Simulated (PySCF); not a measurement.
**BPH4 (SMILES BP): PBE0/STO-3G**

Aim: the vertical singlet–triplet gap of BPH4 at PBE0/STO-3G, from 2 runs. Input form: a Python script.

The calculation is run with PySCF 2.14.0.

4 further runs of the same task are left out: 4 set aside as unsound or not needed.

## (1) The molecule

The species is BPH4 (6 atoms), meant as a singlet with charge 0. As SMILES, `BP`. The shape is that of a GFN2-xTB optimisation.

Bond lengths: B1–P2 1.841 Å, B1–H3 1.169 Å, B1–H4 1.169 Å, P2–H5 1.378 Å, P2–H6 1.378 Å. Angles: B1–P2–H5 103.7°, B1–P2–H6 103.7°, P2–B1–H3 119.5°, P2–B1–H4 119.5°, H5–P2–H6 96.8°, H3–B1–H4 120.3°.

## (2) The energy at PBE0/STO-3G

start.xyz reads:

```xyz
6
BH4P
B      0.002660    -0.867960     0.118880
P      0.378740     0.928770     0.259630
H     -0.777460    -1.351190     0.842930
H      0.659230    -1.540870    -0.575930
H      0.599110     1.319050    -1.043720
H     -0.862270     1.512200     0.398210
```

calc.py reads:

```python
# BP
from pyscf import gto, dft

mol = gto.M(
    atom='start.xyz',
    charge=0,
    verbose=3,
    max_memory=1860,
    spin=0,
    basis='sto-3g',
)

myscf = dft.RKS(mol)
myscf.xc = 'pbe0'
myscf.grids.level = 5
myscf.conv_tol = 1e-10
myscf.kernel()
if not myscf.converged:
    myscf = myscf.newton().run(myscf.mo_coeff, myscf.mo_occ)

etot = myscf.e_tot
print('E(%s) = %.9f' % ('PBE0', etot))
```

Command:

```sh
$ OMP_NUM_THREADS=1 python calc.py
```

Log:

```text
converged SCF energy = -364.235343839213
E(PBE0) = -364.235343839
```

Wall time 4.2 s (1 thread of Arm Neoverse N1, shared host); peak memory 0.2 GiB.

## (3) The triplet at the same level

run.py reads:

```python
from pyscf import gto, dft

mol = gto.M(
    atom='''
B      0.005027    -1.640207     0.224651
P      0.715715     1.755121     0.490630
H     -1.469186    -2.553379     1.592907
H      1.245764    -2.911822    -1.088350
H      1.132154     2.492643    -1.972345
H     -1.629454     2.857644     0.752508
''',
    unit='bohr',
    max_memory=1860,
    basis='sto-3g',
    spin=2,
    verbose=3,
)

calc0 = dft.UKS(mol, xc='pbe0')
calc0.grids.level = 5
calc0.conv_tol = 1e-10
calc0.kernel()
if not calc0.converged:
    calc0 = calc0.newton().run(calc0.mo_coeff, calc0.mo_occ)

energy = calc0.e_tot
print('Final energy', energy)
```

Command:

```sh
$ OMP_NUM_THREADS=1 python run.py
```

Log:

```text
WARN: HOMO -0.0325473733241497 >= LUMO -0.240564350196976

WARN: HOMO 0.0628019548584627 >= LUMO -0.142891831811961

WARN: HOMO -0.00578337967624953 >= LUMO -0.115189321485586

WARN: HOMO -0.00727910319051983 >= LUMO -0.117868414435327

WARN: HOMO -0.0055997572979587 >= LUMO -0.115156473264093

WARN: HOMO -0.006426853540904 >= LUMO -0.115437577425293

WARN: HOMO -0.00650489069146842 >= LUMO -0.115410000636561

WARN: HOMO -0.006537759653238 >= LUMO -0.115399275789309

WARN: HOMO -0.0065440658715914 >= LUMO -0.115399058023605

WARN: HOMO -0.00654538308408636 >= LUMO -0.11539842733791

WARN: HOMO -0.00654571887240929 >= LUMO -0.115398468826875

converged SCF energy = -364.064208840073  <S^2> = 2.0041381  2S+1 = 3.0027575
Final energy -364.0642088400732
```

Wall time 6.9 s (1 thread of Arm Neoverse N1, shared host); peak memory 0.2 GiB.

## (4) Results

At PBE0/STO-3G:

| quantity | value |
| --- | --- |
| singlet: total energy | -364.23534 Eh |
| singlet: dipole moment | 1.11 D |
| singlet: HOMO energy | -4.87 eV |
| singlet: LUMO energy | 1.78 eV |
| singlet: HOMO–LUMO gap | 6.65 eV |
| triplet: total energy | -364.06421 Eh |
| triplet: dipole moment | 4.76 D |
| triplet: HOMO energy (highest over α and β) | -0.18 eV |
| triplet: ⟨S²⟩ | 2.004 |
| vertical energy of the triplet above the singlet | 4.657 eV |

What this shows: At this shape the triplet lies 4.66 eV (107 kcal/mol) above the singlet. In a minimal basis such a difference can be off by several eV, whatever the method.
